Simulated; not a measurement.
Nudged elastic band run: AlH₇Si

Input file:

```yaml
crystal:
  periodic: [false, false, false]
  atoms:
    - { symbol: Al, position_ang: [-0.034905, 0.224666, 0.160292] }
    - { symbol: H, position_ang: [0.398546, 1.186018, 1.357085] }
    - { symbol: H, position_ang: [1.096698, -0.533795, -0.681045] }
    - { symbol: H, position_ang: [-1.534611, 0.212805, -0.383509] }
    - { symbol: Si, position_ang: [0.146724, -2.710199, 1.10035] }
    - { symbol: H, position_ang: [-0.345182, -3.064331, -0.250679] }
    - { symbol: H, position_ang: [1.621578, -2.784018, 1.214817] }
    - { symbol: H, position_ang: [-0.518118, -3.530805, 2.146733] }
    - { symbol: H, position_ang: [-0.28883, -1.29404, 1.427858] }
basis:
  gaussian: { orbitals: "6-31G*" }
hamiltonian:
  xc: pbe0
  dispersion: d4
neb:
  order_check: false
  images: 5
  f_tol: 0.05
  max_iterations: 60
  final_atoms:
    - { symbol: Al, position_ang: [-0.10503788, -0.55709826, -0.12662683] }
    - { symbol: H, position_ang: [0.19974415, 0.77526406, 1.64190577] }
    - { symbol: H, position_ang: [1.15334665, 0.21907266, -0.72216598] }
    - { symbol: H, position_ang: [-1.55802616, 0.08068837, -0.27993426] }
    - { symbol: Si, position_ang: [0.13732684, -2.83086872, 0.76689465] }
    - { symbol: H, position_ang: [-0.26222432, -3.8297269, -0.27219994] }
    - { symbol: H, position_ang: [1.53685978, -3.16391697, 1.16998473] }
    - { symbol: H, position_ang: [-0.73593649, -3.07919444, 1.95498859] }
    - { symbol: H, position_ang: [0.17584742, 0.0920812, 1.95905527] }
  initial_path:
    images:
      - { positions_ang: [[-0.034905, 0.224666, 0.160292], [0.398546, 1.186018, 1.357085], [1.096698, -0.533795, -0.681045], [-1.534611, 0.212805, -0.383509], [0.146724, -2.710199, 1.10035], [-0.345182, -3.064331, -0.250679], [1.621578, -2.784018, 1.214817], [-0.518118, -3.530805, 2.146733], [-0.28883, -1.29404, 1.427858]] }
      - { positions_ang: [[-0.03071375, 0.1469654, 0.1020407], [0.25714062, 0.7945632, 1.53653318], [1.17440863, -0.35364683, -0.71813035], [-1.4803291, 0.12856026, -0.52118402], [0.14064395, -2.63388358, 1.01288644], [-0.44521653, -3.15930941, -0.18209057], [1.58895204, -2.82643685, 1.0904185], [-0.48168022, -3.2083135, 2.16217547], [-0.18130564, -1.18219769, 1.60925266]] }
      - { positions_ang: [[-0.02652249, 0.0692648, 0.0437894], [0.11573525, 0.40310841, 1.71598135], [1.25211925, -0.17349867, -0.7552157], [-1.4260472, 0.04431552, -0.65885905], [0.1345639, -2.55756815, 0.92542288], [-0.54525107, -3.25428781, -0.11350214], [1.55632609, -2.86885571, 0.96602], [-0.44524244, -2.88582201, 2.17761794], [-0.07378129, -1.07035538, 1.79064732]] }
      - { positions_ang: [[-0.02233124, -0.0084358, -0.0144619], [-0.02567013, 0.01165361, 1.89542953], [1.32982988, 0.0066495, -0.79230106], [-1.3717653, -0.03992922, -0.79653407], [0.12848386, -2.48125273, 0.83795933], [-0.6452856, -3.34926622, -0.04491371], [1.52370013, -2.91127456, 0.8416215], [-0.40880467, -2.56333051, 2.19306041], [0.03374307, -0.95851307, 1.97204197]] }
      - { positions_ang: [[-0.04990012, -0.19132329, -0.05185021], [0.04946796, 0.26619042, 1.81092161], [1.27100214, 0.07745722, -0.7689227], [-1.43385225, 0.00027664, -0.62433413], [0.13143152, -2.59779139, 0.8142711], [-0.51759851, -3.50941978, -0.12067579], [1.52808668, -2.9954887, 0.95107591], [-0.51784861, -2.73528515, 2.11370314], [0.08111119, -0.60831498, 1.96771307]] }
      - { positions_ang: [[-0.077469, -0.37421078, -0.08923852], [0.12460606, 0.52072724, 1.72641369], [1.2121744, 0.14826494, -0.74554434], [-1.49593921, 0.04048251, -0.4521342], [0.13437918, -2.71433005, 0.79058288], [-0.38991142, -3.66957334, -0.19643786], [1.53247323, -3.07970284, 1.06053032], [-0.62689255, -2.9072398, 2.03434586], [0.12847931, -0.25811689, 1.96338417]] }
      - { positions_ang: [[-0.10503788, -0.55709826, -0.12662683], [0.19974415, 0.77526406, 1.64190577], [1.15334665, 0.21907266, -0.72216598], [-1.55802616, 0.08068837, -0.27993426], [0.13732684, -2.83086872, 0.76689465], [-0.26222432, -3.8297269, -0.27219994], [1.53685978, -3.16391697, 1.16998473], [-0.73593649, -3.07919444, 1.95498859], [0.17584742, 0.0920812, 1.95905527]] }
```

Launched with:

```bash
$ dft run input.yaml --threads 1 --pin off --max-ram 2048MiB --backend cpu --events-out ev --progress --plain --runs-dir out
```

Output, in part (warnings, iteration lines, the closing report on the highest movable image, with atoms numbered from 0):

```
NEB end point (image 0): max|allowed force component| = 2.642e-2 eV/Å (the criterion of neb.relax_end_points is 1.000e-2)
NEB end point (image 6): max|allowed force component| = 1.891e-2 eV/Å (the criterion of neb.relax_end_points is 1.000e-2)
NEB iter   1: max|band force component| = 2.000e0 eV/Å  barrier→ = 2.4358 eV  barrier← = 2.2389 eV  Δτ_max = 0.2000 Å  (145 SCF iters)
NEB iter   2: max|band force component| = 1.427e0 eV/Å  barrier→ = 1.6899 eV  barrier← = 1.4930 eV  Δτ_max = 0.2000 Å  (116 SCF iters)
NEB iter   3: max|band force component| = 1.243e0 eV/Å  barrier→ = 1.3960 eV  barrier← = 1.1991 eV  Δτ_max = 0.1970 Å  (111 SCF iters)
NEB iter   4: max|band force component| = 7.716e-1 eV/Å  barrier→ = 1.3525 eV  barrier← = 1.1555 eV  Δτ_max = 0.1945 Å  (109 SCF iters)
NEB iter   5: max|band force component| = 4.336e-1 eV/Å  barrier→ = 1.1607 eV  barrier← = 0.9638 eV  CI = image 3  Δτ_max = 0.2000 Å  (108 SCF iters)
NEB iter   6: max|band force component| = 1.857e-1 eV/Å  barrier→ = 1.1738 eV  barrier← = 0.9769 eV  CI = image 3  Δτ_max = 0.0251 Å  (103 SCF iters)
NEB iter   7: max|band force component| = 3.530e-2 eV/Å  barrier→ = 1.1705 eV  barrier← = 0.9736 eV  CI = image 3  Δτ_max = 0.0364 Å  (97 SCF iters)
NEB iter   8: max|band force component| = 6.603e-2 eV/Å  barrier→ = 1.1697 eV  barrier← = 0.9727 eV  CI = image 3  Δτ_max = 0.0182 Å  (22 SCF iters)
NEB iter   9: max|band force component| = 5.548e-2 eV/Å  barrier→ = 1.1684 eV  barrier← = 0.9715 eV  CI = image 3  Δτ_max = 0.0182 Å  (98 SCF iters)
NEB iter  10: max|band force component| = 4.652e-2 eV/Å  barrier→ = 1.1675 eV  barrier← = 0.9706 eV  CI = image 3  Δτ_max = 0.0182 Å  (95 SCF iters)
NEB iter  11: max|band force component| = 6.473e-2 eV/Å  barrier→ = 1.1667 eV  barrier← = 0.9698 eV  CI = image 3  Δτ_max = 0.0365 Å  (20 SCF iters)
NEB iter  12: max|band force component| = 6.291e-2 eV/Å  barrier→ = 1.1650 eV  barrier← = 0.9681 eV  CI = image 3  Δτ_max = 0.0730 Å  (101 SCF iters)
NEB iter  13: max|band force component| = 8.973e-2 eV/Å  barrier→ = 1.1620 eV  barrier← = 0.9651 eV  CI = image 3  Δτ_max = 0.1454 Å  (101 SCF iters)
NEB iter  14: max|band force component| = 9.961e-2 eV/Å  barrier→ = 1.1592 eV  barrier← = 0.9623 eV  CI = image 3  Δτ_max = 0.0732 Å  (101 SCF iters)
NEB iter  15: max|band force component| = 2.013e-1 eV/Å  barrier→ = 1.1573 eV  barrier← = 0.9604 eV  CI = image 3  Δτ_max = 0.0367 Å  (102 SCF iters)
NEB iter  16: max|band force component| = 1.401e-1 eV/Å  barrier→ = 1.1564 eV  barrier← = 0.9595 eV  CI = image 3  Δτ_max = 0.0731 Å  (103 SCF iters)
NEB iter  17: max|band force component| = 2.176e-1 eV/Å  barrier→ = 1.1559 eV  barrier← = 0.9589 eV  CI = image 3  Δτ_max = 0.0729 Å  (105 SCF iters)
NEB iter  18: max|band force component| = 2.200e-1 eV/Å  barrier→ = 1.1554 eV  barrier← = 0.9585 eV  CI = image 3  Δτ_max = 0.1464 Å  (103 SCF iters)
NEB iter  19: max|band force component| = 1.236e-1 eV/Å  barrier→ = 1.1550 eV  barrier← = 0.9581 eV  CI = image 3  Δτ_max = 0.0671 Å  (96 SCF iters)
NEB iter  20: max|band force component| = 9.194e-2 eV/Å  barrier→ = 1.1549 eV  barrier← = 0.9579 eV  CI = image 3  Δτ_max = 0.0372 Å  (94 SCF iters)
NEB iter  21: max|band force component| = 4.885e-2 eV/Å  barrier→ = 1.1548 eV  barrier← = 0.9579 eV  CI = image 3  Δτ_max = 0.0000 Å  (203 SCF iters)
Total energy: -14578.51058066 eV, -535.7503821699 hartree
Atom 0 at    -0.105237    -0.137312     0.000013 Å, force    -0.001077     0.000075     0.000188 eV/Å
Atom 1 at     0.286155     0.366661     1.590258 Å, force    -0.000251     0.000218     0.000411 eV/Å
Atom 2 at     1.191112     0.030128    -0.887261 Å, force    -0.000421    -0.000687    -0.000503 eV/Å
Atom 3 at    -1.664059     0.037769    -0.187443 Å, force    -0.000001     0.000540     0.000747 eV/Å
Atom 4 at     0.130856    -2.568089     0.966750 Å, force    -0.000008     0.000323    -0.003007 eV/Å
Atom 5 at    -0.228008    -3.277921    -0.297799 Å, force     0.001422     0.000015     0.001073 eV/Å
Atom 6 at     1.500586    -2.997661     1.365138 Å, force     0.000530    -0.000739     0.001188 eV/Å
Atom 7 at    -0.835900    -2.989519     2.019242 Å, force    -0.001402     0.000221     0.000091 eV/Å
Atom 8 at     0.266396    -0.757755     1.523004 Å, force     0.001209     0.000034    -0.000189 eV/Å
Dipole moment:     0.009597    -0.001919     0.041081 e Å
```

It converged. The band force fell under the threshold earlier too, but the program's further tests of the path sent the band on. A vibrational analysis at the climbing image gives one clearly imaginary mode, 1204i cm⁻¹: a first-order saddle point. The orbitals stay closed-shell, which can raise the energy where a bond breaks towards radicals; this wasn't checked here.

Final band (atoms are numbered from 1 in the order of the input):

| image | path coordinate (Å) | energy (eV) | Al1–H2 (Å) | Si5–H9 (Å) | Al1–Si5 (Å) |
| --- | --- | --- | --- | --- | --- |
| 0 | 0.00 | 0.00 | 1.60 | 1.52 | 3.09 |
| 1 | 0.72 | 0.01 | 1.60 | 1.51 | 3.13 |
| 2 | 1.45 | 0.22 | 1.60 | 1.53 | 2.97 |
| 3 | 2.17 | 1.15 | 1.71 | 1.90 | 2.63 |
| 4 | 2.69 | 0.53 | 1.96 | 2.34 | 2.46 |
| 5 | 3.21 | 0.23 | 2.16 | 2.78 | 2.45 |
| 6 | 3.74 | 0.20 | 2.24 | 3.16 | 2.46 |

Run time: 3.3 min on 1 thread of Arm Neoverse V1 (shared host), peak memory 0.1 GiB.
